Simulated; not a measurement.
Input file for the program: R-BLYP/def2-TZVPPD on C2H4 (SMILES C=C). Files ending in .json are basis or fitting sets from the Basis Set Exchange.

Input:
```yaml
crystal:
  periodic: [false, false, false]
  atoms:
    - {symbol: C, position_ang: [-0.71717062, -0.18805944, -0.11772165]}
    - {symbol: C, position_ang: [0.60375130, -0.08714728, -0.16158832]}
    - {symbol: H, position_ang: [-1.35697086, 0.68496608, -0.16386094]}
    - {symbol: H, position_ang: [-1.21262086, -1.14800056, -0.03566347]}
    - {symbol: H, position_ang: [1.24347342, -0.96032934, -0.11735052]}
    - {symbol: H, position_ang: [1.09921932, 0.87263348, -0.24540034]}
basis:
  gaussian:
    orbitals: def2-TZVPPD.json
hamiltonian:
  xc: {name: BLYP}
scf: {lower_state_search: off}
```

Q: What total energy does the run end on?

A: -78.5775 hartree.
